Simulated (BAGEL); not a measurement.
# RI-MP2/aug-cc-pVDZ (density fitting with qzvpp-jkfit) run of BH5S (B(H2S)H3)

What is the energy change on altering one bond length of BH5S (B(H2S)H3) at RI-MP2/aug-cc-pVDZ (density fitting with qzvpp-jkfit)? 

The calculation is run with BAGEL 1.2.2.

## 1. Starting point

BH5S: 7 atoms, total charge 0, spin state singlet. As SMILES, `[H]B([H])([H])<-S`. The shape is that of a GFN2-xTB optimisation.

Bond lengths: B1–S2 2.040 Å, S2–H3 1.336 Å, S2–H4 1.337 Å, B1–H5 1.181 Å, B1–H6 1.184 Å, B1–H7 1.181 Å. Angles: B1–S2–H3 98.0°, B1–S2–H4 98.0°, S2–B1–H5 102.5°, S2–B1–H6 103.4°, S2–B1–H7 102.5°, H3–S2–H4 92.0°, H5–B1–H6 115.4°, H5–B1–H7 114.9°, H6–B1–H7 115.4°.

## 2. The energy at RI-MP2/aug-cc-pVDZ (density fitting with qzvpp-jkfit)

The input, input.json:

```json
{ "bagel" : [

{
  "title" : "molecule",
  "basis" : "aug-cc-pvdz.json",
  "df_basis" : "qzvpp-jkfit",
  "angstrom" : true,
  "geometry" : [
    { "atom" : "B", "xyz" : [    0.127630,   -0.217240,   -0.817090 ] },
    { "atom" : "S", "xyz" : [    0.134050,   -0.231310,    1.222430 ] },
    { "atom" : "H", "xyz" : [    0.506250,    1.037510,    1.415020 ] },
    { "atom" : "H", "xyz" : [   -1.154430,    0.067690,    1.414850 ] },
    { "atom" : "H", "xyz" : [    1.280190,   -0.216980,   -1.075620 ] },
    { "atom" : "H", "xyz" : [   -0.453000,    0.779570,   -1.081760 ] },
    { "atom" : "H", "xyz" : [   -0.440700,   -1.219250,   -1.077830 ] }
  ]
},
{
  "title" : "hf",
  "charge" : 0
},
{
  "title" : "mp2",
  "charge" : 0,
  "ncore" : 6
}

]}
```

The basis set aug-cc-pVDZ is read from a file made from the Basis Set Exchange's data (not shown).

Started as:

```bash
$ BAGEL_NUM_THREADS=1 BAGEL input.json > input.out
```

The program printed:

```text
* using 1 threads per process

  ===============================================================
  ===============================================================

  *** Geometry ***

  { "atom" : "B", "xyz" : [      0.241186,     -0.410524,     -1.544076 ] },
  { "atom" : "S", "xyz" : [      0.253318,     -0.437113,      2.310058 ] },
  { "atom" : "H", "xyz" : [      0.956674,      1.960610,      2.674000 ] },
  { "atom" : "H", "xyz" : [     -2.181557,      0.127916,      2.673679 ] },
  { "atom" : "H", "xyz" : [      2.419208,     -0.410033,     -2.032627 ] },
  { "atom" : "H", "xyz" : [     -0.856046,      1.473174,     -2.044230 ] },
  { "atom" : "H", "xyz" : [     -0.832802,     -2.304049,     -2.036804 ] },

  Number of auxiliary basis functions:      293

  Since a DF basis is specified, we compute 2- and 3-index integrals:
    o Being stored without compression. Storage requirement is 0.021 GB

  Number of basis functions:       95
  Number of electrons      :       26

    * METHOD: MOLECULE                             0.11

  *** RHF ***

  === Nuclear Repulsion ===
    54.1895368053

      * DIIS with orbital gradients will be used.

  === RHF iteration (aug-cc-pvdz.json) ===
      0       -424.84627750          0.02466409           0.03
      1       -425.05636421          0.01020953           0.03
      2       -425.08704166          0.00158586           0.03
      3       -425.08863426          0.00032314           0.03
      4       -425.08870910          0.00007967           0.03
      5       -425.08871391          0.00001506           0.03
      6       -425.08871404          0.00000439           0.03
      7       -425.08871405          0.00000130           0.03
      8       -425.08871405          0.00000041           0.03
      9       -425.08871405          0.00000010           0.03
     10       -425.08871405          0.00000003           0.03
     11       -425.08871405          0.00000001           0.03
    * SCF iteration converged.

    * Permanent dipole moment:
           (    0.250561,    -0.426609,    -1.389467) a.u.

    * METHOD: HF                                   0.45

  *** RHF ***

  === Nuclear Repulsion ===
    54.1895368053

      * DIIS with orbital gradients will be used.

  === RHF iteration (aug-cc-pvdz.json) ===
      0       -425.08871405          0.00000000           0.03
    * SCF iteration converged.

    * Permanent dipole moment:
           (    0.250561,    -0.426609,    -1.389467) a.u.

  === DF-MP2 calculation ===

    * freezing 6 orbitals
    * 3-index integral transformation done
    * assembly done

      MP2 correlation energy:   -0.2701191496      0.01

      MP2 total energy:       -425.3588332028

    * METHOD: MP2                                  0.08

  ===============================================================
```

Wall time 0.93 s (1 thread of AMD EPYC 7B13 (Zen 3), shared host); peak memory 0.084 GiB.

## 3. The distorted shape, same level

The input, mp2.json:

```json
{ "bagel" : [

{
  "title" : "molecule",
  "basis" : "aug-cc-pvdz.json",
  "df_basis" : "qzvpp-jkfit",
  "angstrom" : true,
  "geometry" : [
    { "atom" : "B", "xyz" : [    0.122494,   -0.205984,   -2.448664 ] },
    { "atom" : "S", "xyz" : [    0.134050,   -0.231310,    1.222430 ] },
    { "atom" : "H", "xyz" : [    0.506250,    1.037510,    1.415020 ] },
    { "atom" : "H", "xyz" : [   -1.154430,    0.067690,    1.414850 ] },
    { "atom" : "H", "xyz" : [    1.275054,   -0.205724,   -2.707194 ] },
    { "atom" : "H", "xyz" : [   -0.458136,    0.790826,   -2.713334 ] },
    { "atom" : "H", "xyz" : [   -0.445836,   -1.207994,   -2.709404 ] }
  ]
},
{ "title" : "hf" },
{ "title" : "mp2", "ncore" : 6 }

]}
```

The basis set aug-cc-pVDZ is read from a file made from the Basis Set Exchange's data (not shown).

Started as:

```bash
$ BAGEL_NUM_THREADS=1 BAGEL mp2.json > mp2.out
```

The program printed:

```text
* using 1 threads per process

  ===============================================================
  ===============================================================

  *** Geometry ***

  { "atom" : "B", "xyz" : [      0.231480,     -0.389253,     -4.627304 ] },
  { "atom" : "S", "xyz" : [      0.253318,     -0.437113,      2.310058 ] },
  { "atom" : "H", "xyz" : [      0.956674,      1.960610,      2.674000 ] },
  { "atom" : "H", "xyz" : [     -2.181557,      0.127916,      2.673679 ] },
  { "atom" : "H", "xyz" : [      2.409503,     -0.388762,     -5.115855 ] },
  { "atom" : "H", "xyz" : [     -0.865752,      1.494445,     -5.127458 ] },
  { "atom" : "H", "xyz" : [     -0.842508,     -2.282778,     -5.120032 ] },

  Number of auxiliary basis functions:      293

  Since a DF basis is specified, we compute 2- and 3-index integrals:
    o Being stored without compression. Storage requirement is 0.021 GB

  Number of basis functions:       95
  Number of electrons      :       26

    * METHOD: MOLECULE                             0.12

  *** RHF ***

  === Nuclear Repulsion ===
    40.1963066022

      * DIIS with orbital gradients will be used.

  === RHF iteration (aug-cc-pvdz.json) ===
      0       -424.95916843          0.01472056           0.03
      1       -425.06900119          0.00336262           0.02
      2       -425.07493920          0.00106254           0.02
      3       -425.07570765          0.00022370           0.02
      4       -425.07574347          0.00005841           0.03
      5       -425.07574653          0.00001215           0.03
      6       -425.07574666          0.00000290           0.03
      7       -425.07574666          0.00000090           0.03
      8       -425.07574666          0.00000028           0.03
      9       -425.07574666          0.00000010           0.03
     10       -425.07574666          0.00000003           0.03
     11       -425.07574666          0.00000001           0.03
     12       -425.07574666          0.00000000           0.03
    * SCF iteration converged.

    * Permanent dipole moment:
           (    0.221919,    -0.379093,    -0.505514) a.u.

    * METHOD: HF                                   0.44

  *** RHF ***

  === Nuclear Repulsion ===
    40.1963066022

      * DIIS with orbital gradients will be used.

  === RHF iteration (aug-cc-pvdz.json) ===
      0       -425.07574666          0.00000000           0.02
    * SCF iteration converged.

    * Permanent dipole moment:
           (    0.221919,    -0.379093,    -0.505514) a.u.

  === DF-MP2 calculation ===

    * freezing 6 orbitals
    * 3-index integral transformation done
    * assembly done

      MP2 correlation energy:   -0.2526233278      0.01

      MP2 total energy:       -425.3283699927

    * METHOD: MP2                                  0.08

  ===============================================================
```

Wall time 0.93 s (1 thread of AMD EPYC 7B13 (Zen 3), shared host); peak memory 0.082 GiB.

## 4. Results

Level: RI-MP2/aug-cc-pVDZ (density fitting with qzvpp-jkfit), 6 core orbitals frozen.

```
                                                         quantity          value
                                        first shape: total energy  -425.35883 Eh
         first shape: correlation energy (6 core orbitals frozen)     -270.1 mEh
                                    distorted shape: total energy  -425.32837 Eh
     distorted shape: correlation energy (6 core orbitals frozen)     -252.6 mEh
energy change with the B1–S2 bond stretched from 2.040 to 3.671 Å       0.829 eV
```

With the B1–S2 bond stretched from 2.040 to 3.671 Å the energy rises by 0.83 eV (19.1 kcal/mol). The first shape isn't relaxed at this level, so the change isn't measured from a minimum. 
